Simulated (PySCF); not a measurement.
PySCF input:

```python
from pyscf import gto, scf, dft

mol = gto.M(
    atom='''
    Ge    0.00000000    0.00000000    0.00000000
    ''',
    basis='def2-tzvpd',
    charge=0,
    spin=2,
    symmetry='D2h',
    verbose=4,
)

mf = dft.UKS(mol, xc='mn15').density_fit(auxbasis='def2-universal-jkfit')
mf.grids.level = 4
mf.conv_tol = 1e-9
mf.max_cycle = 100
mf.max_memory = 1500
mf.kernel()
if not mf.converged:
    mf = mf.newton()
    mf.kernel(mf.make_rdm1())
mf.analyze()
```

**Question.** Which total energy does the run end on?

**Answer.** -2077.22711 Eh (MN15/def2-TZVPD).
